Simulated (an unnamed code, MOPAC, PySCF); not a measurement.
Dimer: CH4O (SMILES CO) (first 6 atoms) with CH5N (SMILES CN); geometry from B3LYP-D3(BJ)/def2-TZVP.
(charge 0, multiplicity 1):
```xyz
13

C      0.737     0.277     0.262
O      0.502    -0.914     0.981
H     -0.194     0.767    -0.055
H      1.303     0.021    -0.635
H      1.327     1.005     0.836
H      0.008    -0.687     1.796
C      0.549     0.053     4.288
N     -0.663    -0.225     3.509
H      1.056     0.918     3.860
H      1.228    -0.796     4.202
H      0.368     0.249     5.350
H     -1.304     0.558     3.542
H     -1.156    -1.029     3.881
```

Interaction energies are E(AB) − E(A) − E(B) at the monomers' geometry in the complex; basis-set methods are counterpoise corrected.

The state that AM1 reach isn't checked.

Run with the unnamed code (Gaussian basis) for Hartree–Fock, density functionals and correlated methods; MOPAC for AM1 (differences of heats of formation); PySCF for the dispersion terms. Values without a source in brackets are computed.

Task: One of these levels gives -8.35 kcal/mol for the interaction energy. Which one is it?
A) revPBE/def2-TZVPPD
B) r2SCAN-D3(BJ)/def2-TZVPPD
C) AM1
D) BHLYP/def2-TZVPPD

Result: B, r2SCAN-D3(BJ)/def2-TZVPPD. The others give 0.15 (AM1), -5.26 (revPBE/def2-TZVPPD), -6.73 (BHLYP/def2-TZVPPD)

The unnamed code is a program for electronic structure.
